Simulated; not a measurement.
Consider the formal exchange of groups at a C–N bond: `NCOCF` + `CCl` → `FCOCCCl` + NH₃.

Program: an electronic-structure code. Geometries: PBE0-D4/def2-TZVP. ΔE: electronic, gas phase. CBS: MP2 limit from def2 TZ/QZ plus the TZ coupled-cluster correction, frozen cores. This one scheme is used for every species. Functionals use def2-TZVPP. One conformer a species, not always the lowest.

```
    level  ΔE (kcal/mol)
r2SCAN-D4           -3.3
  ωB97M-V           -3.6
```

Question: What does CCSD(T)/CBS give? (An estimate is asked.)

Answer: The calculation gave: -4.6 kcal/mol. The listed levels differ from it by 1.3, 1.0 kcal/mol.

Largest T1 diagnostic among the species: 0.011.

The D4 term adds −1.2 kcal/mol with B3LYP and −0.7 kcal/mol with PBE0; it sums over pairs of atoms, weighted by their polarisabilities, and B3LYP, whose exchange is more repulsive, gets the larger term. In def2-TZVPP, CCSD(T) changes the Hartree–Fock value by −2.3 kcal/mol (the triples alone add −0.2 kcal/mol) and MP2 changes it by −2.9 kcal/mol.

B3LYP here is the variant with VWN-RPA as its local correlation; programs differ in this.

CCSD(T)/CBS has its own doubt, a few kJ/mol and more with outer-core shells, so smaller differences from it don't rank the levels.

Wall-clock times of runs on species here (4 to 12 atoms): PBE0-D4/def2-TZVPP single point (4 runs), 0.46 to 2.1 s each; CCSD(T)/def2-TZVPP single point (4 runs), 1.6 s to 2.3 min each. They ran on 2 to 4 threads of various AMD EPYC and Intel Xeon processors (where recorded). Some hosts were shared, and the program was a development build.
